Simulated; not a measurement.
# AlNH4: a reaction over two bond lengths

A grid of calculations on AlH4N, to see where the energy is lowest and how it rises around there.

Method: RHF-MP2, frozen core/def2-TZVP; program: unnamed code.

### 1 Reference run: AlNH4, relaxed

The input, input.yaml:

```yaml
crystal:
  periodic: [false, false, false]
  atoms:
    - { symbol: Al, position_ang: [-0.791743, 0.316516, -0.154219] }
    - { symbol: H, position_ang: [1.011758, 1.07735, -0.571492] }
    - { symbol: "N", position_ang: [0.381536, -0.821087, 0.41855] }
    - { symbol: H, position_ang: [1.069706, 0.202869, -0.11897] }
    - { symbol: H, position_ang: [-2.229648, 0.941558, -0.455129] }
    - { symbol: H, position_ang: [0.558492, -1.717206, 0.881259] }
basis:
  gaussian: { orbitals: def2-TZVP }
hamiltonian:
  xc: hf
output:
  forces: true
correlation:
  method: mp2
relax:
  f_tol: 0.02
  max_steps: 120
  constraints: [{ distance: [1, 3] }, { distance: [0, 1] }, { distance: [2, 3] }]
  escape_saddle: false
```

The run is started by

```console
$ dft run input.yaml --threads 1 --pin off --max-ram 2560MiB --backend cpu --events-out ev --progress --plain --runs-dir out
```

Log:

```text
Warning: RAYON_NUM_THREADS=1 ignored (pool sized by the plan → 1); use --threads N
The last accepted step is kept in <dir> (removed where the run ends without a failure and the disk answers)
Engine: dft, x86_64-unknown-linux-gnu
Functional definition: HF
  exchange = exact_x
  correlation = 0
these checks for a lower state are left out or cut short: cluster_reference
692 factors; integrals over basis functions are off by at most 3.1e-4 eV
mean field evaluation 1: about -8120.4182 eV, gradient 4.6e1 eV
mean field evaluation 2: about -8120.4190 eV, gradient 4.6e1 eV
mean field evaluation 4: about -8125.4010 eV, gradient 3.5e0 eV
mean field evaluation 8: about -8125.4593 eV, gradient 3.5e-4 eV
mean field -8125.45927760 eV, -298.6051208178 hartree, gradient 1.6e-6 eV, S^2 0.000000; 0 other end points of the search recorded, 0 dependent functions left out
6 core orbitals not correlated: weight in the atoms' cores, before any rotation towards them, 1.000 or more for the frozen orbitals, at most 0.000 for the correlated occupied ones
reference -8125.45927760 eV, -298.6051208178 hartree; 6, 6 occupied and 80, 80 virtual orbitals, 692 factors
second order -8.86458076 eV of doubles, -0.00000000 eV of singles
the calculation of the forces begins
relax step   1: F+E_penalty+E_count = -8134.32385836 eV  Δ(F+E_penalty+E_count) = +0.000e0 eV  max|allowed force component| = 4.816e-1 eV/Å  Δτ_max = 0.0000 Å  (44 SCF iters, accepted)
  distance H 1 - H 3 held at 0.986332 Å   reaction = -1.1471e0 eV/Å
  distance Al 0 - H 1 held at 2.001400 Å   reaction = +1.2819e0 eV/Å
  distance N 2 - H 3 held at 1.345731 Å   reaction = +2.3145e-1 eV/Å
these checks for a lower state are left out or cut short: starts, cluster_reference, orbital_swaps, neighbouring_geometries, increment
692 factors; integrals over basis functions are off by at most 3.2e-4 eV
mean field evaluation 16: about -8125.4924 eV, gradient 4.1e-2 eV
mean field -8125.49237495 eV, -298.6063371228 hartree, gradient 2.6e-6 eV, S^2 0.000000; 0 other end points of the search recorded, 0 dependent functions left out
6 core orbitals not correlated: weight in the atoms' cores, before any rotation towards them, 1.000 or more for the frozen orbitals, at most 0.000 for the correlated occupied ones
reference -8125.49237495 eV, -298.6063371228 hartree; 6, 6 occupied and 80, 80 virtual orbitals, 692 factors
second order -8.84463131 eV of doubles, -0.00000000 eV of singles
the calculation of the forces begins
relax step   2: F+E_penalty+E_count = -8134.33700626 eV  Δ(F+E_penalty+E_count) = -1.315e-2 eV  max|allowed force component| = 1.906e-1 eV/Å  Δτ_max = 0.0299 Å  (37 SCF iters, accepted)
  distance H 1 - H 3 held at 0.986332 Å   reaction = -1.0822e0 eV/Å
  distance Al 0 - H 1 held at 2.001400 Å   reaction = +1.3393e0 eV/Å
  distance N 2 - H 3 held at 1.345731 Å   reaction = +2.8281e-1 eV/Å
these checks for a lower state are left out or cut short: starts, cluster_reference, orbital_swaps, neighbouring_geometries, increment
692 factors; integrals over basis functions are off by at most 3.2e-4 eV
mean field -8125.50952252 eV, -298.6069672845 hartree, gradient 2.5e-6 eV, S^2 0.000000; 0 other end points of the search recorded, 0 dependent functions left out
6 core orbitals not correlated: weight in the atoms' cores, before any rotation towards them, 1.000 or more for the frozen orbitals, at most 0.000 for the correlated occupied ones
reference -8125.50952252 eV, -298.6069672845 hartree; 6, 6 occupied and 80, 80 virtual orbitals, 692 factors
second order -8.82954232 eV of doubles, -0.00000000 eV of singles
the calculation of the forces begins
relax step   3: F+E_penalty+E_count = -8134.33906484 eV  Δ(F+E_penalty+E_count) = -2.059e-3 eV  max|allowed force component| = 2.278e-2 eV/Å  Δτ_max = 0.0117 Å  (37 SCF iters, accepted)
  distance H 1 - H 3 held at 0.986332 Å   reaction = -1.0483e0 eV/Å
  distance Al 0 - H 1 held at 2.001400 Å   reaction = +1.3099e0 eV/Å
  distance N 2 - H 3 held at 1.345731 Å   reaction = +2.5015e-1 eV/Å
these checks for a lower state are left out or cut short: starts, cluster_reference, orbital_swaps, neighbouring_geometries, increment
692 factors; integrals over basis functions are off by at most 3.2e-4 eV
mean field evaluation 32: about -8125.5086 eV, gradient 1.5e-1 eV
mean field -8125.50975362 eV, -298.6069757773 hartree, gradient 2.8e-6 eV, S^2 0.000000; 0 other end points of the search recorded, 0 dependent functions left out
6 core orbitals not correlated: weight in the atoms' cores, before any rotation towards them, 1.000 or more for the frozen orbitals, at most 0.000 for the correlated occupied ones
reference -8125.50975362 eV, -298.6069757773 hartree; 6, 6 occupied and 80, 80 virtual orbitals, 692 factors
second order -8.82938111 eV of doubles, -0.00000000 eV of singles
the calculation of the forces begins
relax step   4: F+E_penalty+E_count = -8134.33913474 eV  Δ(F+E_penalty+E_count) = -6.990e-5 eV  max|allowed force component| = 1.467e-2 eV/Å  Δτ_max = 0.0036 Å  (30 SCF iters, accepted)
  distance H 1 - H 3 held at 0.986332 Å   reaction = -1.0466e0 eV/Å
  distance Al 0 - H 1 held at 2.001400 Å   reaction = +1.3088e0 eV/Å
  distance N 2 - H 3 held at 1.345731 Å   reaction = +2.3368e-1 eV/Å
these checks for a lower state are left out or cut short: cluster_reference
692 factors; integrals over basis functions are off by at most 3.2e-4 eV
mean field -8125.50975362 eV, -298.6069757773 hartree, gradient 2.8e-6 eV, S^2 0.000000; 1 other end points of the search recorded, 0 dependent functions left out
6 core orbitals not correlated: weight in the atoms' cores, before any rotation towards them, 1.000 or more for the frozen orbitals, at most 0.000 for the correlated occupied ones
reference -8125.50975362 eV, -298.6069757773 hartree; 6, 6 occupied and 80, 80 virtual orbitals, 692 factors
second order -8.82938111 eV of doubles, -0.00000000 eV of singles
the calculation of the forces begins
Total energy: -8134.33913474 eV, -298.9314495484 hartree
Atom 0 at    -0.791033     0.297777    -0.143841 Å, force     1.170618     0.516130    -0.278981 eV/Å
Atom 1 at     0.998801     1.083741    -0.573209 Å, force    -1.220709     0.409985    -0.200798 eV/Å
Atom 2 at     0.375211    -0.823490     0.420103 Å, force     0.102673     0.182182    -0.096313 eV/Å
Atom 3 at     1.048255     0.207447    -0.123194 Å, force    -0.065874    -1.108424     0.580487 eV/Å
Atom 4 at    -2.187005     0.941323    -0.456123 Å, force    -0.001375     0.002416    -0.002196 eV/Å
Atom 5 at     0.555872    -1.706799     0.876264 Å, force     0.014666    -0.002289    -0.002199 eV/Å
Dipole moment:    -0.338694     0.007664     0.000638 e Å
Checks for a lower state left out: cluster_reference
```

It took 11 s on 1 thread of Intel Xeon Platinum 8488C (Sapphire Rapids), shared host; peak memory 0.17 GiB.

Along the way:

```csv
step,energy from step 1 (eV),largest force component (eV/Å)
1,0.0000,0.4816
2,-0.0131,0.1906
3,-0.0152,0.0228
4,-0.0153,0.0147
```

Close pairs (by a distance rule), those that changed most:

```
  bond  before (Å)  after (Å)  change (Å)
Al1–H5       1.596      1.569      -0.028
Al1–H4       1.865      1.842      -0.024
Al1–N3       1.732      1.713      -0.018
 N3–H6       1.024      1.010      -0.014
```

### 2 Plan of the scan

- distance H2–H4 (bond that forms): 11 values from 0.666 to 2.466 Å
- distance N3–H4 (bond that breaks): 11 values from 0.918 to 2.118 Å

Relaxed at each point: all other coordinates. Energies count from a guessed transition structure relaxed with its forming and breaking bonds held. Points are written as (first, second).

Of the runs on the grid, 3 are shown in the steps below; the others differ only in the two coordinates.

### 3 Point (1.066 Å, 1.970 Å)

The input, input.yaml:

```yaml
crystal:
  periodic: [false, false, false]
  atoms:
    - { symbol: Al, position_ang: [-0.740068, 0.053472, -0.017452] }
    - { symbol: H, position_ang: [0.720736, 1.412905, -0.74085] }
    - { symbol: "N", position_ang: [0.398481, -1.059534, 0.542631] }
    - { symbol: H, position_ang: [1.162731, 0.548823, -0.299989] }
    - { symbol: H, position_ang: [-1.895207, 1.002185, -0.492317] }
    - { symbol: H, position_ang: [0.353427, -1.957849, 1.007976] }
basis:
  gaussian: { orbitals: def2-TZVP }
hamiltonian:
  xc: hf
output:
  forces: true
correlation:
  method: mp2
relax:
  f_tol: 0.02
  max_steps: 50
  escape_saddle: false
  constraints: [{ distance: [1, 3] }, { distance: [2, 3] }]
```

The run is started by

```console
$ dft run input.yaml --threads 1 --pin off --max-ram 2560MiB --backend cpu --events-out ev --progress --plain --runs-dir out
```

Log:

```text
Warning: RAYON_NUM_THREADS=1 ignored (pool sized by the plan → 1); use --threads N
The last accepted step is kept in <dir> (removed where the run ends without a failure and the disk answers)
Engine: dft, x86_64-unknown-linux-gnu
Functional definition: HF
  exchange = exact_x
  correlation = 0
these checks for a lower state are left out or cut short: cluster_reference
693 factors; integrals over basis functions are off by at most 3.3e-4 eV
mean field evaluation 1: about -8118.8345 eV, gradient 5.0e1 eV
mean field evaluation 2: about -8118.8352 eV, gradient 5.0e1 eV
mean field evaluation 4: about -8124.8402 eV, gradient 4.4e0 eV
mean field evaluation 8: about -8124.9211 eV, gradient 2.0e-3 eV
mean field -8124.92107466 eV, -298.5853422245 hartree, gradient 1.3e-6 eV, S^2 0.000000; 0 other end points of the search recorded, 0 dependent functions left out
6 core orbitals not correlated: weight in the atoms' cores, before any rotation towards them, 1.000 or more for the frozen orbitals, at most 0.000 for the correlated occupied ones
reference -8124.92107466 eV, -298.5853422245 hartree; 6, 6 occupied and 80, 80 virtual orbitals, 693 factors
second order -8.88902781 eV of doubles, -0.00000000 eV of singles
the calculation of the forces begins
relax step   1: F+E_penalty+E_count = -8133.81010247 eV  Δ(F+E_penalty+E_count) = +0.000e0 eV  max|allowed force component| = 2.099e-1 eV/Å  Δτ_max = 0.0000 Å  (48 SCF iters, accepted)
  distance H 1 - H 3 held at 1.066000 Å   reaction = +3.7451e0 eV/Å
  distance N 2 - H 3 held at 1.970000 Å   reaction = +3.4346e-1 eV/Å
these checks for a lower state are left out or cut short: starts, cluster_reference, orbital_swaps, neighbouring_geometries, increment
693 factors; integrals over basis functions are off by at most 3.3e-4 eV
mean field evaluation 16: about -8124.9271 eV, gradient 4.2e-2 eV
mean field -8124.92708703 eV, -298.5855631751 hartree, gradient 2.9e-6 eV, S^2 0.000000; 0 other end points of the search recorded, 0 dependent functions left out
6 core orbitals not correlated: weight in the atoms' cores, before any rotation towards them, 1.000 or more for the frozen orbitals, at most 0.000 for the correlated occupied ones
reference -8124.92708703 eV, -298.5855631751 hartree; 6, 6 occupied and 80, 80 virtual orbitals, 693 factors
second order -8.89231994 eV of doubles, -0.00000000 eV of singles
the calculation of the forces begins
relax step   2: F+E_penalty+E_count = -8133.81940697 eV  Δ(F+E_penalty+E_count) = -9.305e-3 eV  max|allowed force component| = 1.458e-1 eV/Å  Δτ_max = 0.0391 Å  (39 SCF iters, accepted)
  distance H 1 - H 3 held at 1.066000 Å   reaction = +3.6581e0 eV/Å
  distance N 2 - H 3 held at 1.970000 Å   reaction = +4.2716e-1 eV/Å
these checks for a lower state are left out or cut short: starts, cluster_reference, orbital_swaps, neighbouring_geometries, increment
693 factors; integrals over basis functions are off by at most 3.4e-4 eV
mean field -8124.92622937 eV, -298.5855316565 hartree, gradient 1.5e-6 eV, S^2 0.000000; 0 other end points of the search recorded, 0 dependent functions left out
6 core orbitals not correlated: weight in the atoms' cores, before any rotation towards them, 1.000 or more for the frozen orbitals, at most 0.000 for the correlated occupied ones
reference -8124.92622937 eV, -298.5855316565 hartree; 6, 6 occupied and 80, 80 virtual orbitals, 693 factors
second order -8.89834968 eV of doubles, -0.00000000 eV of singles
the calculation of the forces begins
relax step   3: F+E_penalty+E_count = -8133.82457905 eV  Δ(F+E_penalty+E_count) = -5.172e-3 eV  max|allowed force component| = 1.613e-1 eV/Å  Δτ_max = 0.0511 Å  (40 SCF iters, accepted)
  distance H 1 - H 3 held at 1.066000 Å   reaction = +3.5264e0 eV/Å
  distance N 2 - H 3 held at 1.970000 Å   reaction = +5.6579e-1 eV/Å
these checks for a lower state are left out or cut short: starts, cluster_reference, orbital_swaps, neighbouring_geometries, increment
693 factors; integrals over basis functions are off by at most 3.4e-4 eV
mean field evaluation 32: about -8124.9319 eV, gradient 6.7e-1 eV
mean field -8124.93425546 eV, -298.5858266098 hartree, gradient 2.2e-6 eV, S^2 0.000000; 0 other end points of the search recorded, 0 dependent functions left out
6 core orbitals not correlated: weight in the atoms' cores, before any rotation towards them, 1.000 or more for the frozen orbitals, at most 0.000 for the correlated occupied ones
reference -8124.93425546 eV, -298.5858266098 hartree; 6, 6 occupied and 80, 80 virtual orbitals, 693 factors
second order -8.89185940 eV of doubles, -0.00000000 eV of singles
the calculation of the forces begins
relax step   4: F+E_penalty+E_count = -8133.82611485 eV  Δ(F+E_penalty+E_count) = -1.536e-3 eV  max|allowed force component| = 1.388e-1 eV/Å  Δτ_max = 0.0162 Å  (39 SCF iters, accepted)
  distance H 1 - H 3 held at 1.066000 Å   reaction = +3.5147e0 eV/Å
  distance N 2 - H 3 held at 1.970000 Å   reaction = +5.9816e-1 eV/Å
these checks for a lower state are left out or cut short: starts, cluster_reference, orbital_swaps, neighbouring_geometries, increment
693 factors; integrals over basis functions are off by at most 3.4e-4 eV
mean field -8124.93792815 eV, -298.5859615786 hartree, gradient 2.1e-6 eV, S^2 0.000000; 0 other end points of the search recorded, 0 dependent functions left out
6 core orbitals not correlated: weight in the atoms' cores, before any rotation towards them, 1.000 or more for the frozen orbitals, at most 0.000 for the correlated occupied ones
reference -8124.93792815 eV, -298.5859615786 hartree; 6, 6 occupied and 80, 80 virtual orbitals, 693 factors
second order -8.89005469 eV of doubles, -0.00000000 eV of singles
the calculation of the forces begins
relax step   5: F+E_penalty+E_count = -8133.82798284 eV  Δ(F+E_penalty+E_count) = -1.868e-3 eV  max|allowed force component| = 1.254e-1 eV/Å  Δτ_max = 0.0126 Å  (40 SCF iters, accepted)
  distance H 1 - H 3 held at 1.066000 Å   reaction = +3.5149e0 eV/Å
  distance N 2 - H 3 held at 1.970000 Å   reaction = +5.8895e-1 eV/Å
these checks for a lower state are left out or cut short: starts, cluster_reference, orbital_swaps, neighbouring_geometries, increment
693 factors; integrals over basis functions are off by at most 3.4e-4 eV
mean field -8124.97155822 eV, -298.5871974612 hartree, gradient 2.3e-6 eV, S^2 0.000000; 0 other end points of the search recorded, 0 dependent functions left out
6 core orbitals not correlated: weight in the atoms' cores, before any rotation towards them, 1.000 or more for the frozen orbitals, at most 0.000 for the correlated occupied ones
reference -8124.97155822 eV, -298.5871974612 hartree; 6, 6 occupied and 80, 80 virtual orbitals, 693 factors
second order -8.85966512 eV of doubles, -0.00000000 eV of singles
the calculation of the forces begins
relax step   6: F+E_penalty+E_count = -8133.83122334 eV  Δ(F+E_penalty+E_count) = -3.241e-3 eV  max|allowed force component| = 2.628e-1 eV/Å  Δτ_max = 0.0486 Å  (40 SCF iters, accepted)
  distance H 1 - H 3 held at 1.066000 Å   reaction = +3.4253e0 eV/Å
  distance N 2 - H 3 held at 1.970000 Å   reaction = +7.2363e-1 eV/Å
these checks for a lower state are left out or cut short: starts, cluster_reference, orbital_swaps, neighbouring_geometries, increment
693 factors; integrals over basis functions are off by at most 3.3e-4 eV
mean field evaluation 64: about -8124.9607 eV, gradient 2.5e-6 eV
mean field -8124.96071173 eV, -298.5867988599 hartree, gradient 2.5e-6 eV, S^2 0.000000; 0 other end points of the search recorded, 0 dependent functions left out
6 core orbitals not correlated: weight in the atoms' cores, before any rotation towards them, 1.000 or more for the frozen orbitals, at most 0.000 for the correlated occupied ones
reference -8124.96071173 eV, -298.5867988599 hartree; 6, 6 occupied and 80, 80 virtual orbitals, 693 factors
second order -8.87222618 eV of doubles, -0.00000000 eV of singles
the calculation of the forces begins
relax step   7: F+E_penalty+E_count = -8133.83293791 eV  Δ(F+E_penalty+E_count) = -1.715e-3 eV  max|allowed force component| = 2.973e-2 eV/Å  Δτ_max = 0.0205 Å  (40 SCF iters, accepted)
  distance H 1 - H 3 held at 1.066000 Å   reaction = +3.3616e0 eV/Å
  distance N 2 - H 3 held at 1.970000 Å   reaction = +6.5634e-1 eV/Å
these checks for a lower state are left out or cut short: starts, cluster_reference, orbital_swaps, neighbouring_geometries, increment
693 factors; integrals over basis functions are off by at most 3.4e-4 eV
mean field -8124.96117362 eV, -298.5868158340 hartree, gradient 2.1e-6 eV, S^2 0.000000; 0 other end points of the search recorded, 0 dependent functions left out
6 core orbitals not correlated: weight in the atoms' cores, before any rotation towards them, 1.000 or more for the frozen orbitals, at most 0.000 for the correlated occupied ones
reference -8124.96117362 eV, -298.5868158340 hartree; 6, 6 occupied and 80, 80 virtual orbitals, 693 factors
second order -8.87172331 eV of doubles, -0.00000000 eV of singles
the calculation of the forces begins
relax step   8: F+E_penalty+E_count = -8133.83289693 eV  Δ(F+E_penalty+E_count) = +4.098e-5 eV  max|allowed force component| = 2.167e-2 eV/Å  Δτ_max = 0.0109 Å  (40 SCF iters, rejected (line search))
  distance H 1 - H 3 held at 1.066000 Å   reaction = +3.3613e0 eV/Å
  distance N 2 - H 3 held at 1.970000 Å   reaction = +6.5825e-1 eV/Å
these checks for a lower state are left out or cut short: starts, cluster_reference, orbital_swaps, neighbouring_geometries, increment
693 factors; integrals over basis functions are off by at most 3.4e-4 eV
mean field -8124.96240216 eV, -298.5868609822 hartree, gradient 2.1e-6 eV, S^2 0.000000; 0 other end points of the search recorded, 0 dependent functions left out
6 core orbitals not correlated: weight in the atoms' cores, before any rotation towards them, 1.000 or more for the frozen orbitals, at most 0.000 for the correlated occupied ones
reference -8124.96240216 eV, -298.5868609822 hartree; 6, 6 occupied and 80, 80 virtual orbitals, 693 factors
second order -8.87062907 eV of doubles, -0.00000000 eV of singles
the calculation of the forces begins
relax step   9: F+E_penalty+E_count = -8133.83303124 eV  Δ(F+E_penalty+E_count) = -9.333e-5 eV  max|allowed force component| = 1.233e-3 eV/Å  Δτ_max = 0.0045 Å  (41 SCF iters, accepted)
  distance H 1 - H 3 held at 1.066000 Å   reaction = +3.3633e0 eV/Å
  distance N 2 - H 3 held at 1.970000 Å   reaction = +6.6429e-1 eV/Å
these checks for a lower state are left out or cut short: cluster_reference
693 factors; integrals over basis functions are off by at most 3.4e-4 eV
mean field evaluation 96: about -8124.9624 eV, gradient 1.4e-3 eV
mean field -8124.96240216 eV, -298.5868609822 hartree, gradient 2.1e-6 eV, S^2 0.000000; 1 other end points of the search recorded, 0 dependent functions left out
6 core orbitals not correlated: weight in the atoms' cores, before any rotation towards them, 1.000 or more for the frozen orbitals, at most 0.000 for the correlated occupied ones
reference -8124.96240216 eV, -298.5868609822 hartree; 6, 6 occupied and 80, 80 virtual orbitals, 693 factors
second order -8.87062907 eV of doubles, -0.00000000 eV of singles
the calculation of the forces begins
Total energy: -8133.83303124 eV, -298.9128505879 hartree
Atom 0 at    -0.695090     0.122242    -0.053620 Å, force     0.000502    -0.000720     0.000196 eV/Å
Atom 1 at     0.706214     1.376862    -0.722117 Å, force     1.439349    -2.707180     1.381654 eV/Å
Atom 2 at     0.328261    -1.061668     0.544963 Å, force     0.280317     0.533932    -0.280636 eV/Å
Atom 3 at     1.162431     0.518676    -0.284239 Å, force    -1.720058     2.175200    -1.102408 eV/Å
Atom 4 at    -1.921248     0.996848    -0.489220 Å, force    -0.000129    -0.000000     0.000071 eV/Å
Atom 5 at     0.419532    -1.952958     1.004232 Å, force     0.000019    -0.001233     0.001123 eV/Å
Dipole moment:    -0.143987     0.326839    -0.167328 e Å
Checks for a lower state left out: cluster_reference
```

Wall time 21 s (1 thread of Intel Xeon Platinum 8488C (Sapphire Rapids), shared host); peak memory 0.18 GiB.

Relaxation path:

```csv
step,energy from step 1 (eV),largest force component (eV/Å)
1,0.0000,0.2099
2,-0.0093,0.1458
3,-0.0145,0.1613
4,-0.0160,0.1388
5,-0.0179,0.1254
6,-0.0211,0.2628
7,-0.0228,0.0297
8,-0.0228,0.0217
9,-0.0229,0.0012
```

Close pairs (by a distance rule), those that changed most:

```
  bond  before (Å)  after (Å)  change (Å)
Al1–H4       1.986      1.913      -0.073
Al1–N3       1.688      1.675      -0.012
 N3–H6       1.013      1.007      -0.006
Al1–H5       1.568      1.568      -0.001
```

Energy on the map's scale: 0.51 eV.

(Part 1 of 2 ends here.)
